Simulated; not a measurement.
## Relaxing Li₃B₂

All numbers below come from an electronic-structure code, DFT PBE, scalar-relativistic, plane waves, PAW. Cutoff 420 eV, Γ-centred k mesh, Gaussian smearing, no spin polarisation in the final step.

Li₃B₂ was placed on the anti-tetradymite structure type (R-3m, No. 166), with B in place of Bi, Li in place of Te, at a guessed volume.

```
Li B
1.0
     1.46030    0.84310    6.76923
    -1.46030    0.84310    6.76923
     0.00000   -1.68621    6.76923
Li B
3 2
Direct
  0.00000 0.00000 0.00000
  0.20950 0.20950 0.20950
  0.79050 0.79050 0.79050
  0.40000 0.40000 0.40000
  0.60000 0.60000 0.60000
```

Cell and atoms relax at zero pressure; the relaxation can't lower the symmetry of the start. After a coarse first stage the cell is made exact in the group found at 0.06 Å.

Energies over the elements count from the elements' standard structures at the same level, with no empirical corrections.

Which crystal results?

It keeps R-3m (No. 166), but not the shape of the type it started on. Conventional cell: a = 2.338 Å, c = 30.286 Å. Li on Wyckoff site a (1 atom of the primitive cell) has 6 Li at 2.34 Å and 6 B at 2.34 Å; Li on Wyckoff site c (2 atoms of the primitive cell) has 3 B at 2.27 Å and 6 Li at 2.34 Å; B has 6 Li at 2.27–2.34 Å and 6 B at 2.34 Å.

```cif
data_structure
_symmetry_space_group_name_H-M 'R-3m:H'
_symmetry_Int_Tables_number 166
_cell_length_a 2.3385
_cell_length_b 2.3385
_cell_length_c 30.2856
_cell_angle_alpha 90.000
_cell_angle_beta 90.000
_cell_angle_gamma 120.000
_cell_volume 143.43
loop_
_atom_site_label
_atom_site_type_symbol
_atom_site_symmetry_multiplicity
_atom_site_Wyckoff_symbol
_atom_site_fract_x
_atom_site_fract_y
_atom_site_fract_z
_atom_site_occupancy
Li1 Li 3 a 0.00000 0.00000 0.00000 1
Li2 Li 6 c 0.33333 0.66667 0.87653 1
B1 B 6 c 0.66667 0.33333 0.72983 1
```

What are its volume, energy, density and gap?

The volume per atom is 9.56 Å³. The density is 1.47 g/cm³. The energy over the elements is 0.78 eV/atom and the gap on the 18×18×18 mesh is 0 eV (a metal).

The final run used a 18×18×18 mesh on its 5-atom cell and 0.10 eV smearing. For metals, differences of a few meV/atom aren't resolved. A later test with randomly moved atoms lowered the energy by 259 meV/atom on a coarse mesh, so it isn't stable against such moves and is likely a saddle point held by symmetry. The steps took roughly 2.8 core-minutes in all.